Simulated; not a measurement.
Results of PBE (PAW) for HgI2 (P4₂/nmc, No. 137).

Settings: plane-wave cutoff 520 eV, 8×8×4 k mesh (along the axes of the cell as run), Fermi–Dirac smearing 0.01 eV, scalar-relativistic PAW data made under PBE.

Computed at the level's own relaxed cell.

Question: Predict the equilibrium lattice constant a and lattice parameter c.

Answer: 
* **equilibrium lattice constant a**: 4.513 Å
* **lattice parameter c**: 13.915 Å

Note: the cell is over a tenth larger than the published one: the level's own overestimate first of all, though another phase or state, or a fault of the published cell, is possible; the relaxation could not lower the start's symmetry, so the cell can be a saddle point above a distorted one; the cell has widely spaced layers and the level no dispersion term, so their spacing and the moduli can rest on weak binding.

Spin–orbit coupling is not included; it can shift volumes and moduli of such heavy elements.

The computed numbers hold no vibrational or temperature effects.

Computing time: around 9 core-minutes (rough).
